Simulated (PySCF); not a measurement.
Input for PySCF: R-B3LYP/6-31G* on C2H2 (SMILES C#C), a point of a bond scan (R = 2.094 Å).

```python
from pyscf import gto, scf, dft, mp
from pyscf.data.elements import chemcore

mol = gto.M(
    atom='''
    C    -0.00000000   -0.00000000   -0.59839536
    C     0.00000000    0.00000000    1.49598840
    H    -0.00000000   -0.00000000   -1.66106504
    H     0.00000000    0.00000000    2.55865808
    ''',
    basis='6-31g*',
    cart=True,
    charge=0, spin=0, verbose=3, max_memory=1800)
mf = dft.RKS(mol, xc='b3lyp')
mf.conv_tol = 1e-8
mf.max_cycle = 100
mf.kernel()
if not mf.converged:
    mf = mf.newton().run(mf.mo_coeff, mf.mo_occ)
```

Q: Predict the final total energy.

A: -76.9156 hartree.
